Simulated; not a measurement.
## Reading a saddle point

A first-order saddle point of CHCl2F, singlet, PBE0-D4/def2-TZVP, with one imaginary mode of 1109i cm⁻¹:

C1  (0.058, -0.345, -0.274)
Cl2  (1.682, -0.108, -0.572)
Cl3  (-0.316, -1.547, 0.821)
H4  (-0.708, 0.565, -0.432)
F5  (-0.716, 1.435, 0.456)
(Å)

Computed with an electronic-structure code (basis: def2-TZVPP and def2-QZVPP); correlated methods freeze the cores. Extrapolation: Hartree–Fock as exp(−7.88 √X), correlation as X^−2.97.

**Question.** Which contacts change along the imaginary mode, and what lies on either side? (A judgement: the text doesn't fix the answer.)

**Answer.** By the calculation: The step is CCl₂ + HF → CHCl₂F ([F][CH]([Cl])[Cl]), with the molecules in contact on both sides. Shortening one way: C1–H4, C1–F5; lengthening the same way: H4–F5.
```csv
pair,one side (Å),saddle (Å),other side (Å)
C1–H4,1.79,1.20,1.09
C1–F5,2.74,2.07,1.34
H4–F5,0.95,1.24,1.99
```

**Question.** Which side is lower, and how far does the saddle lie above each? (An estimate is asked for; the value comes from the calculation.)

**Answer.** Computed: The side with C1–H4, C1–F5 short is lower by 2.299 eV; the saddle lies 3.134 eV above it and 0.835 eV above the other (CCSD(T) at an estimated basis limit (MP2 extrapolated from triple and quadruple zeta, plus CCSD(T) − MP2 in triple zeta); electronic energies).

No T1 diagnostic of these runs exceeds 0.027. The T1 diagnostic is large here, which may signal multireference character or strong orbital relaxation, so CCSD(T) is less sure. The restricted Hartree–Fock reference is unstable towards an unrestricted one at one or more of these structures.

Labels in which every atom is bracketed show which atoms are joined, not bond orders.

For scale, one of the runs: CCSD(T)/def2-TZVPP, 160 basis functions, launched by `dft run in.yaml --threads 2 --pin off --events-out ev --progress --plain --max-ram 4352MiB`. The run took 35 s on 2 CPU threads of an Arm Neoverse V1 (shared host), with 1.2 GiB of host memory at its peak.
